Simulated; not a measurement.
Input for the program: U-wB97X-V/cc-pV(T+d)Z on SO, 2S+1 = 3, a point of a bond scan (R = 1.788 Å). Files ending in .json are basis or fitting sets from the Basis Set Exchange.

Input:
```yaml
crystal:
  periodic: [false, false, false]
  atoms:
    - {symbol: S, position_ang: [-0.00000000, -0.00000000, -0.49664829]}
    - {symbol: O, position_ang: [0.00000000, 0.00000000, 1.29128557]}
basis:
  gaussian:
    orbitals: cc-pV_T+d_Z.json
hamiltonian:
  xc: {name: wB97X-V}
magnetization: {spin_polarized: true, initial_magnetization: 2}
```

Question: Give the final energy of this run.

Answer: -473.2613 hartree.
